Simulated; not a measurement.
Starting geometry of a relaxation: [C2H3]+ (intended: bonds C1–C2, C1–H3, C2–H4, C2–H5), bond C2-H4 stretched by 1.4 A.

```xyz
5

C      0.9348    -0.3493     0.0332
C     -0.2855    -0.1710    -0.0181
H      1.9921    -0.5135     0.0763
H     -1.5720     1.9748    -0.0142
H     -1.0693    -0.9408    -0.0774
```
Charge +1, spin multiplicity 1.

The numbers are results of frozen-core MP2/def2-TZVP, restricted, not measurements.

After 21 energy evaluations the energy has fallen by 112.0 kcal/mol and it rearranges. Against the start: Newly counted as bonds: C1–H5 (2.09 → 1.28 Å), C2–H4 (2.50 → 1.08 Å). The end point (C2v): minimum.

Final geometry:
Distances (Å): C1–C2 1.229, C1–H3 1.079, C1–H5 1.280, C2–H4 1.079, C2–H5 1.280; angles (°): C2–C1–H3 179.6, C2–C1–H5 61.3, H3–C1–H5 118.3, C1–C2–H4 179.6, C1–C2–H5 61.3, H4–C2–H5 118.2, C1–H5–C2 57.4.

Bonds are judged by distance (1.2 times the sum of covalent radii, 1.32 for bridging hydrogen, 1.5 where pieces are held stiffly; atoms across a flat four-ring of two O, N, S or halogen bridges, and doubly bridged s-block atoms, are not joined).
